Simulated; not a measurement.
Structure relaxation of Ta3Te

Theory: DFT PBE, scalar-relativistic, plane waves, PAW. Cutoff 420 eV, Γ-centred k mesh, Gaussian smearing, no spin polarisation in the final step.

The start puts Ta3Te on the ReO3 structure type (Pm-3m, No. 221), with Te in place of Re, Ta in place of O, at a guessed volume.

```
CELL_PARAMETERS angstrom
4.71406 0.00000 0.00000
0.00000 4.71406 0.00000
0.00000 0.00000 4.71406
ATOMIC_POSITIONS crystal
Ta 0.50000 0.00000 0.00000
Ta 0.00000 0.50000 0.00000
Ta 0.00000 0.00000 0.50000
Te 0.00000 0.00000 0.00000
```

Cell and atoms relax at zero pressure; the relaxation can't lower the symmetry of the start. After a coarse first stage the cell is made exact in the group found at 0.06 Å.

The zero of energy is the elements' standard structures at the same level; no fitted shifts are applied.

Task: What does it relax into?

Result: It keeps Pm-3m (No. 221). The result has the ReO3 structure. Conventional cell: a = 5.081 Å. Ta has 2 Te at 2.54 Å; around Te lie 6 Ta at 2.54 Å.

```
Ta Te
1.0
     5.08146    0.00000    0.00000
     0.00000    5.08146    0.00000
     0.00000    0.00000    5.08146
Ta Te
3 1
Cartesian
  2.5407 0.0000 0.0000
  0.0000 2.5407 0.0000
  0.0000 0.0000 2.5407
  0.0000 0.0000 0.0000
```

Task: What are its volume, energy, density and gap?

Result: The volume per atom is 32.80 Å³ and the density is 8.48 g/cm³. The energy over the elements is 2.83 eV/atom and the gap on the 10×10×10 mesh is 0 eV (a metal).

The final run used a 10×10×10 mesh on its 4-atom cell and 0.10 eV smearing. For metals, differences of a few meV/atom aren't resolved. Spin–orbit coupling is left out. A structure relaxed within its symmetry needn't be a true minimum.

Cost: 3 runs of about 0.9 core-minutes in all, on Intel Xeon 6975P-C (Granite Rapids) (shared hosts).